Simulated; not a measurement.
Pulling on the C1–H3 bond in CH2O (SMILES C=O) (multiplicity 1 held, fragments rigid). Energies count from the point at 1.108 Å.
Geometry at that point (charge 0, multiplicity 1):
```xyz
4

C     -0.517     0.098     0.000
O      0.661    -0.126    -0.001
H     -1.269    -0.714     0.001
H     -0.919     1.130     0.001
```

Active spaces are followed from a long bond inwards. Levels need not reach the same state.

Frozen-core correlation.

Programs: an electronic-structure code. Values without a source in brackets are computed.

Task: What energy at R = 3.544 Å does FIC-MRCISD+Q on CASSCF(2,2)/cc-pVDZ give?

Result: 90.0 kcal/mol

Task: What is the computed energy at R = 3.544 Å (FIC-NEVPT4(SD) on CASSCF(2,2)/cc-pVDZ)?

Result: 89.3 kcal/mol

Task: What energy at R = 3.544 Å does SC-NEVPT2 on CASSCF(2,2)/cc-pVDZ give?

Result: 84.8 kcal/mol
